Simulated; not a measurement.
# HBS (SMILES B=S) at 6 levels

Wanted: a comparison of 6 runs (UHF/STO-3G, PBE0/STO-3G, revPBE/STO-3G, CCSD/STO-3G, CCSD(T)/STO-3G, FCI/STO-3G) of HBS. 

The calculation is run with an electronic-structure code.

70 further runs of the same task are left out: 11 that didn't finish, 59 set aside as unsound or not needed.

## 1. The system as given

HBS has 3 atoms, charge 0, and is taken as a singlet. As SMILES, `B=S`. The S2–B1 distance was set to 2.388 Å, away from the relaxed value.

Bond lengths: B1–H3 1.144 Å. A long bond or contact: B1–S2 2.388 Å.

## 2. The energy at UHF/STO-3G (run 1)

in.yaml

```yaml
crystal:
  periodic: [false, false, false]
  atoms:
    - {symbol: B, position_ang: [-0.259218, -0.097410, 0.903687]}
    - {symbol: S, position_ang: [0.395320, 0.146510, -1.379660]}
    - {symbol: H, position_ang: [-0.572488, -0.211720, 1.998257]}
basis:
  gaussian: {orbitals: STO-3G}
magnetization: {spin_polarized: true}
hamiltonian: {xc: hf}
accuracy: high
```

The run is started by

```sh
$ dft run in.yaml --threads 1 --pin off --max-ram 2610MiB --events-out events.jsonl --progress --plain --runs-dir runs
```

The log of the run:

```text
Warning: RAYON_NUM_THREADS=1 ignored (pool sized by the plan → 1); use --threads N
Functional definition: HF
  name "HF"
  exchange = exact_x
  correlation = 0
237 factors; integrals over basis functions are off by at most 9.6e-9 eV
mean field evaluation 1: about -11361.0569 eV, gradient 2.6e1 eV
mean field evaluation 2: about -11361.0524 eV, gradient 2.6e1 eV
mean field evaluation 4: about -11368.9505 eV, gradient 1.1e1 eV
mean field evaluation 8: about -11370.5527 eV, gradient 1.5e-1 eV
mean field evaluation 16: about -11370.5419 eV, gradient 6.8e-3 eV
mean field evaluation 32: about -11371.0669 eV, gradient 2.9e-2 eV
mean field evaluation 64: about -11371.0669 eV, gradient 3.1e-2 eV
mean field evaluation 96: about -11370.1879 eV, gradient 1.5e-1 eV
mean field evaluation 128: about -11372.2846 eV, gradient 3.7e-3 eV
mean field evaluation 160: about -11372.0496 eV, gradient 9.9e-3 eV
mean field evaluation 192: about -11369.6546 eV, gradient 9.6e-1 eV
mean field evaluation 224: about -11372.0748 eV, gradient 2.6e-1 eV
mean field evaluation 256: about -11372.2846 eV, gradient 2.1e-3 eV
mean field evaluation 288: about -11372.1377 eV, gradient 3.5e-1 eV
mean field evaluation 320: about -11370.5419 eV, gradient 4.7e-5 eV
mean field -11372.28462552 eV, -417.9237515765 hartree, gradient 1.2e-8 eV, S^2 1.470333; 15 other end points of the search recorded, 0 dependent functions left out
reference -11372.28462552 eV, -417.9237515765 hartree; 11, 11 occupied and 4, 4 virtual orbitals, 237 factors
Total energy: -11372.28462552 eV, -417.9237515765 hartree
```

Run time: 0.64 s. Hardware: 1 thread of Arm Neoverse V1, shared host.

## 3. A single-point energy at PBE0/STO-3G (run 2)

input.yaml

```yaml
crystal:
  periodic: [false, false, false]
  atoms:
    - symbol: B
      position_ang: [-0.259218, -0.097410, 0.903687]
    - symbol: S
      position_ang: [0.395320, 0.146510, -1.379660]
    - symbol: H
      position_ang: [-0.572488, -0.211720, 1.998257]
basis:
  gaussian:
    orbitals: STO-3G
accuracy: high
hamiltonian:
  xc: pbe0
```

The run is started by

```sh
$ dft run input.yaml --threads 1 --pin off --max-ram 2610MiB --events-out events.jsonl --progress --plain --runs-dir runs
```

The log of the run:

```text
Warning: RAYON_NUM_THREADS=1 ignored (pool sized by the plan → 1); use --threads N
Functional definition: PBE0
  name "PBE0"
  parameter a = 0.25
  parameter kappa = 0.804
  parameter beta = 0.06672455060314922
  exchange = (1 - a)*pbe_x(kappa = kappa, mu = beta*pi^2/3) + a*exact_x
  correlation = pbe_c(beta = beta)
237 factors; integrals over basis functions are off by at most 9.6e-9 eV
mean field evaluation 1: about -11382.0381 eV, gradient 3.1e1 eV
mean field evaluation 2: about -11263.0321 eV, gradient 9.2e1 eV
mean field evaluation 4: about -11378.0830 eV, gradient 3.9e1 eV
mean field evaluation 8: about -11387.8362 eV, gradient 1.9e-1 eV
mean field -11387.83687220 eV, -418.4952861004 hartree, gradient 1.3e-8 eV, S^2 0.000000; 0 other end points of the search recorded, 0 dependent functions left out
reference -11387.83687337 eV, -418.4952861431 hartree; 11, 11 occupied and 4, 4 virtual orbitals, 237 factors
Total energy: -11387.83687337 eV, -418.4952861431 hartree
```

Wall time 0.67 s (1 thread of Arm Neoverse V1, shared host).

## 4. A single-point energy at revPBE/STO-3G (run 3)

Edit in.yaml of step 2 so:

```diff
@@ -7,5 +7,6 @@
 basis:
-  gaussian: {orbitals: STO-3G}
-magnetization: {spin_polarized: true}
-hamiltonian: {xc: hf}
+  gaussian:
+    orbitals: STO-3G
+hamiltonian:
+  xc: {name: revPBE}
 accuracy: high
```

The run is started by

```sh
$ dft run in.yaml --threads 1 --pin off --max-ram 2610MiB --events-out events.jsonl --progress --plain --runs-dir runs
```

The log of the run:

```text
Warning: RAYON_NUM_THREADS=1 ignored (pool sized by the plan → 1); use --threads N
Functional definition: revPBE
  name "revPBE"
  parameter kappa = 1.245
[... 1 set-up line as earlier in the session ...]
  exchange = pbe_x(kappa = kappa, mu = beta*pi^2/3)
[... 1 set-up line as earlier in the session ...]
237 factors; integrals over basis functions are off by at most 9.6e-9 eV
mean field evaluation 1: about -11387.0373 eV, gradient 2.7e1 eV
mean field evaluation 2: about -11261.4308 eV, gradient 8.7e1 eV
mean field evaluation 4: about -11373.4383 eV, gradient 4.6e1 eV
mean field evaluation 8: about -11391.0985 eV, gradient 3.2e-1 eV
mean field -11391.09970694 eV, -418.6151930652 hartree, gradient 2.4e-8 eV, S^2 0.000000; 0 other end points of the search recorded, 0 dependent functions left out
reference -11391.09970887 eV, -418.6151931362 hartree; 11, 11 occupied and 4, 4 virtual orbitals, 237 factors
Total energy: -11391.09970887 eV, -418.6151931362 hartree
```

It took 0.64 s on 1 thread of Arm Neoverse V1, shared host.

Runs 4 to 5 aren't shown in full; the table further down has their settings and results.

## 5. The energy at FCI/STO-3G (run 6)

molecule.yaml

```yaml
crystal:
  periodic: [false, false, false]
  atoms:
    - {symbol: B, position_ang: [-0.259218, -0.097410, 0.903687]}
    - {symbol: S, position_ang: [0.395320, 0.146510, -1.379660]}
    - {symbol: H, position_ang: [-0.572488, -0.211720, 1.998257]}
basis:
  gaussian:
    orbitals: STO-3G
accuracy: high
correlation:
  method: fci
  frozen_orbitals: {B: 1, H: 0, S: 5}
```

The run is started by

```sh
$ dft run molecule.yaml --threads 1 --pin off --max-ram 2610MiB --events-out events.jsonl --progress --plain --runs-dir runs
```

The log of the run:

```text
Warning: RAYON_NUM_THREADS=1 ignored (pool sized by the plan → 1); use --threads N
[... 4 set-up lines as earlier in the session ...]
237 factors; integrals over basis functions are off by at most 9.6e-9 eV
mean field evaluation 1: about -11361.0569 eV, gradient 3.7e1 eV
mean field evaluation 2: about -11361.0524 eV, gradient 3.7e1 eV
mean field evaluation 4: about -11368.9505 eV, gradient 1.6e1 eV
mean field evaluation 8: about -11370.5527 eV, gradient 2.2e-1 eV
mean field evaluation 16: about -11370.5419 eV, gradient 3.3e-8 eV
mean field evaluation 32: about -11370.5419 eV, gradient 3.3e-8 eV
mean field -11370.54188903 eV, -417.8597071919 hartree, gradient 3.3e-8 eV, S^2 0.000000; 1 other end points of the search recorded, 0 dependent functions left out; unrestricted orbitals would lower it
6 core orbitals not correlated: weight in the atoms' cores, before any rotation towards them, 1.000 or more for the frozen orbitals, at most 0.000 for the correlated occupied ones
reference -11370.54188903 eV, -417.8597071919 hartree; 5, 5 occupied and 4, 4 virtual orbitals, 237 factors
state -11374.55061593 eV, -418.0070251882 hartree
Total energy: -11374.55061593 eV, -418.0070251882 hartree
```

Wall time 0.44 s (1 thread of Arm Neoverse V1, shared host).

## 6. The series

```
run           level  frozen core orbitals  energy (Eh)  wall time
  1      UHF/STO-3G                     –  -417.923752     0.64 s
  2     PBE0/STO-3G                     –  -418.495286     0.67 s
  3   revPBE/STO-3G                     –  -418.615193     0.64 s
  4     CCSD/STO-3G                     6  -417.984280     0.16 s
  5  CCSD(T)/STO-3G                     6  -418.012654     0.18 s
  6      FCI/STO-3G                     6  -418.007025     0.44 s
```

## 7. Results

```
                                          quantity          value
                               run 6: total energy  -418.00703 Eh
run 6: correlation energy (6 core orbitals frozen)     -147.3 mEh
```

Against full CI in this basis: UHF +83.3 mEh; CCSD +22.7 mEh; CCSD(T) -5.6 mEh. Totals of different functionals can't be ranked against each other. In runs 4, 5 the T1 diagnostic is large, so a single reference may not serve. In runs 4, 5 the log says that unrestricted orbitals would lower the reference, so the values rest on an unstable closed-shell determinant (other closed-shell runs at this shape may share the fault). In runs 1, 2, 3, 4, 5, 6 the basis is minimal, so the values are rough. Spin contamination of the reference: run 1 ⟨S²⟩ = 1.47. Where it is this large, the reference is a mixture of spin states, and values that rest on it are in doubt. All runs together took 2.7 s, the longest 0.67 s.
